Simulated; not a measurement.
The input, for the program:

```yaml
crystal:
  periodic: [false, false, false]
  atoms:
    - {symbol: Ge, position_ang: [0.000000, 0.009571, 1.694145]}
    - {symbol: O, position_ang: [0.000000, -0.441603, -0.007946]}
    - {symbol: Ge, position_ang: [0.000000, 0.066305, -1.720390]}
    - {symbol: H, position_ang: [0.000000, 1.541486, 2.017516]}
basis:
  gaussian: {orbitals: cc-pVDZ}
total_charge: 1
magnetization: {spin_polarized: true, initial_magnetization: 4}
hamiltonian: {xc: {name: wB97M-V}}
output: {forces: true, orbitals: {seedname: orbitals}}
```

```sh
$ dft run in.yaml --threads 1 --pin off --events-out ev --progress --plain --max-ram 2393MiB
```

Output:

```
  # Of w^i u^j: cxij and so on, Table III.
  gx(w, u) = 1 - cx + cx01*u + cx10*w
  gss(w, u) = css00 + css04*u^4 + css10*w + css20*w^2 + css43*w^4*u^3
  gos(w, u) = cos00 + cos10*w + (cos20 + cos21*u)*w^2 + (cos60 + cos61*u)*w^6
      + integral(e_c_pw_mod_opposite_spin*gos(b97_w_opposite, b97_u_opposite)) + vv10(b, c)
827 factors; integrals over basis functions are off by at most 1.1e-3 eV
204 factors; integrals over basis functions are off by at most 3.5e-6 eV
mean field evaluation 1: about -115062.2695 eV, gradient 6.0e1 eV
mean field evaluation 2: about -114988.6185 eV, gradient 1.2e2 eV
mean field evaluation 4: about -115077.3198 eV, gradient 2.9e0 eV
mean field evaluation 8: about -115077.4939 eV, gradient 6.2e-1 eV
mean field evaluation 16: about -115077.6006 eV, gradient 2.7e-1 eV
mean field evaluation 32: about -115077.4850 eV, gradient 5.6e-1 eV
mean field -115077.62317129 eV, -4229.0246491305 hartree, gradient 9.6e-6 eV, S^2 6.021483; 3 other end points of the search recorded, 0 dependent functions left out
the calculation of the forces begins
reference -115077.62320641 eV, -4229.0246504211 hartree; 38, 34 occupied and 35, 39 virtual orbitals, 827 factors
Total energy: -115077.62320641 eV, -4229.0246504211 hartree
Atom 0 at     0.000000     0.009571     1.694145 Å, force     0.000000    -0.425713    -0.345079 eV/Å
Atom 1 at     0.000000    -0.441603    -0.007946 Å, force    -0.000000     0.060101     0.308667 eV/Å
Atom 2 at     0.000000     0.066305    -1.720390 Å, force     0.000000     0.043971     0.044026 eV/Å
Atom 3 at     0.000000     1.541486     2.017516 Å, force     0.000000     0.321641    -0.007614 eV/Å
Dipole moment:    -0.000000     0.300246     0.394340 e Å
```

Forces (eV/Å):
```
Ge   0.000 -0.426 -0.345
O    0.000  0.060  0.309
Ge   0.000  0.044  0.044
H    0.000  0.322 -0.008
```

Ran on 1 thread of Arm Neoverse V1, shared host: 36 s wall, 0.38 GiB peak host memory.
